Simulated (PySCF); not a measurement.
Gas-phase reaction: 2 C3H8O (1-propanol) + 6 C = 2 C5H6 (cyclopentadiene) + CH3COOH

Energies from PySCF, thermal terms from the rigid-rotor harmonic-oscillator model, ideal gas at 1 bar. 'Table' is the NASA 1993 thermochemical table (part measured, part estimated). † marks an energy on the PBE0/def2-TZVP geometry and frequencies. CCSD(T) freezes the core. Open shells (unrestricted): C (multiplicity 3); the rest are closed-shell singlets. Spin-orbit splitting is ignored; it lowers the true energy and changes the entropy of C. CCSD(T) isn't extrapolated to the basis-set limit. The table's entry may be an old estimate for C3H8O (1-propanol), C5H6 (cyclopentadiene) (not checked at source).

CCSD(T)/def2-SVP† gives ΔH°(298 K) = -3815.7 kJ.

Task: What does ωB97M-V/def2-TZVP† give, and where does the table lie?

Result: ωB97M-V/def2-TZVP†: -3968.7 kJ. Table: -3953.3 kJ.
